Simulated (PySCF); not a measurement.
From one molecule to another.

First species: 4-fluorophenylboronic acid, C₆H₆BFO₂.
SMILES: `OB(O)c1ccc(F)cc1`

Second species: nitrosyl chloride, ClNO.
SMILES: `O=NCl`

Levels: wB97X-D/def2-SVPD for dipole moment, HOMO energy, LUMO energy, HOMO–LUMO gap, static isotropic polarisability and electronic spatial extent ⟨r²⟩ about the centre of nuclear charge; TDDFT wB97X-D/def2-SVPD for lowest singlet excitation; PBE0-D3(BJ)/def2-SVP for rotational constant A and rotational constant C. Geometries: PBE0-D3(BJ)/def2-SVP. All species are isolated and taken at one optimised geometry, non-relativistic unless stated; the electronic structure was computed with PySCF and density fitting.

The conformers computed, where there is a choice (atom-mapped SMILES and torsion angles):
- `[OH:1][B:2]([OH:3])[c:4]1[cH:5][cH:6][c:7]([F:8])[cH:9][cH:10]1`: O1–B2–C4–C5 179°, H–O1–B2–O3 0°, H–O3–B2–O1 0°

Values for the first species:

| Property | Result |
| --- | --- |
| Dipole moment | 3.80 D |
| HOMO energy | -8.87 eV |
| LUMO energy | 0.98 eV |
| HOMO–LUMO gap | 9.85 eV |
| Lowest singlet excitation | 5.30 eV |
| Static isotropic polarisability | 89.9 au |
| Electronic spatial extent ⟨r²⟩ about the centre of nuclear charge | 1676 bohr² |
| Rotational constant A | 3.664 GHz |
| Rotational constant C | 0.608 GHz |

Question: Estimate the same properties for the second species, and the change in each.

Answer: 
```
                                                         property       first      second  second less first
                                                    dipole moment      3.80 D      1.91 D            -1.89 D
                                                      HOMO energy    -8.87 eV   -10.60 eV           -1.73 eV
                                                      LUMO energy     0.98 eV    -2.00 eV           -2.98 eV
                                                    HOMO–LUMO gap     9.85 eV     8.60 eV           -1.25 eV
                                        lowest singlet excitation     5.30 eV     2.71 eV           -2.59 eV
                                  static isotropic polarisability     89.9 au     32.7 au           -57.2 au
electronic spatial extent ⟨r²⟩ about the centre of nuclear charge  1676 bohr²   216 bohr²        -1460 bohr²
                                            rotational constant A   3.664 GHz  89.431 GHz        +85.767 GHz
                                            rotational constant C   0.608 GHz   5.434 GHz         +4.826 GHz
```

On the first: The dipole matches unit charges of opposite sign 0.79 Å apart (1 e·Å = 4.8032 D). The principal polarisabilities are 54.8, 95.5 and 119.5 au; their mean is the isotropic value.

On the second: The dipole equals about 6.4 × 10⁻³⁰ C·m (1 D = 3.33564 × 10⁻³⁰ C·m). The principal polarisabilities are 22.1, 24.4 and 51.5 au; their mean is the isotropic value.

Wall time of the runs with 3 to 16 atoms in the input: PBE0-D3(BJ)/def2-SVP geometry optimisation (2 runs), 2.3 to 53 s each; TDDFT wB97X-D/def2-SVPD (2 runs), 1.7 to 59 s each. They ran on one thread of Arm Neoverse V2. The times give a sense of scale, and aren't a controlled comparison. The hosts were shared with other jobs, which can slow a run.
